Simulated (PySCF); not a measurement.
Job for PySCF: R-B3LYP/6-31G* on LiH, a point of a bond scan (R = 2.386 Å).

```python
from pyscf import gto, scf, dft, mp
from pyscf.data.elements import chemcore

mol = gto.M(
    atom='''
    Li   -0.00000000   -0.00000000   -0.39767504
    H     0.00000000    0.00000000    1.98837520
    ''',
    basis='6-31g*',
    cart=True,
    charge=0, spin=0, verbose=3, max_memory=1800)
mf = dft.RKS(mol, xc='b3lyp')
mf.conv_tol = 1e-8
mf.max_cycle = 100
mf.kernel()
if not mf.converged:
    mf = mf.newton().run(mf.mo_coeff, mf.mo_occ)
```

The log:

```
converged SCF energy = -8.04963702760097
```

Self-consistency was reached.

Cost: very roughly 0.8 core-seconds.
